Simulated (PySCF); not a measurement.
Which level of theory gave which numbers?

Species: C₄H₇S (charge -1).
SMILES: `C=C(C)C[S-]`

The closed-shell ground state was solved 7 times with PySCF (density fitting, gas phase), always with PBE0, in these basis sets: 6-311+G(2d,p), 6-31G*, STO-3G, aug-cc-pVDZ, cc-pVDZ, def2-SVP and pcSseg-2. Geometry: PBE0-D3(BJ)/def2-SVP, one conformer, isolated ion. Where the HOMO energy is positive, the finite basis confines the outermost electrons. No diffuse functions stand in 6-31G*, STO-3G, cc-pVDZ, def2-SVP and pcSseg-2, which bears on an anion's orbital energies.

| row | total energy (Eh) | HOMO (eV) | LUMO (eV) |
| --- | --- | --- | --- |
| P | -554.5313 | -0.17 | 2.74 |
| Q | -548.0307 | 6.80 | 9.29 |
| R | -554.5037 | 0.65 | 5.04 |
| S | -554.2512 | 0.85 | 5.05 |
| T | -554.5618 | -0.14 | 3.45 |
| U | -554.4719 | 0.54 | 5.21 |
| V | -554.5813 | 0.01 | 4.13 |

Which basis belongs to which row?

P = aug-cc-pVDZ, Q = STO-3G, R = cc-pVDZ, S = def2-SVP, T = 6-311+G(2d,p), U = 6-31G*, V = pcSseg-2. From the lowest total energy up: pcSseg-2 (285 functions) 0 eV; 6-311+G(2d,p) (185 functions) +0.53 eV; aug-cc-pVDZ (182 functions) +1.36 eV; cc-pVDZ (109 functions) +2.11 eV; 6-31G* (88 functions) +2.98 eV; def2-SVP (109 functions) +8.98 eV; STO-3G (36 functions) +178.25 eV.

The values belong to the conformer `[CH2:1]=[C:2]([CH3:3])[CH2:4][S-:5]`: C1–C2–C4–S5 -120°.

Wall times with 12 atoms in the input: PBE0/STO-3G NMR shielding, 2.8 s; PBE0/6-31G* NMR shielding, 6.5 s; PBE0/def2-SVP NMR shielding, 7.9 s; PBE0/cc-pVDZ NMR shielding, 9.1 s; PBE0/6-311+G(2d,p) NMR shielding, 17 s; PBE0/aug-cc-pVDZ NMR shielding, 19 s; PBE0/pcSseg-2 NMR shielding, 26 s. They ran on one thread (processor not recorded). This isn't a like-for-like benchmark.
